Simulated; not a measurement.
Bulk modulus B0 (GPa) of solids drawn from the class of oxides, at two levels: LDA (PAW), and PBEsol (PAW).

```csv
solid,LDA,PBEsol,shift (%)
"Bi4Ge3O12 (I-43d, No. 220)",65.3,55.9,-14.4
rock-salt CdO,163,145,-11.0
corundum Cr2O3,217,217,0.0
"PbO (Pbcm, No. 57)",25.9,17.5,-32
cuprite Ag2O,103,87.7,-14.9
antiferromagnetic (type II) rock-salt NiO,252,223,-11.5
rutile PbO2,140,125,-10.7
"MgCO3 (R-3c, No. 167)",121,107,-11.6
rock-salt MgO,172,157,-8.7
hematite (α-Fe2O3),279,173,-38
```

The shifts run from -38 % to 0.0 %, with a median of -11.5 %.

PBEsol is the smaller in 9 of the 10 rows; for corundum Cr2O3 the two levels agree to the digits shown.

The LDA run of hematite ended in a low-spin metallic state, with about 1.1 μB per Fe, whereas the PBEsol run keeps a gap. Its shift of -38 % thus compares two different electronic states, and isn't the usual softening from LDA to PBEsol.

Database compounds that came out metallic weren't drawn.

The program's runs of these crystals have no spin polarisation, but for corundum Cr2O3, antiferromagnetic (type II) rock-salt NiO, hematite (α-Fe2O3).

Density-functional runs with spin start from opposed moments for corundum Cr2O3, opposed moments for antiferromagnetic (type II) rock-salt NiO, opposed moments for hematite (α-Fe2O3).

Spin–orbit coupling is left out, also for the solids with elements from indium on (Bi4Ge3O12, PbO, rutile PbO2); its size isn't shown.

Each level is taken at its own relaxed cell. Caveats: the gap of the solid is closed in this run (LDA: rock-salt CdO, hematite (α-Fe2O3); PBEsol: rock-salt CdO, cuprite Ag2O). The program's density-functional and Hartree–Fock values are scalar-relativistic unless marked +SOC, with PAW data made under PBE.
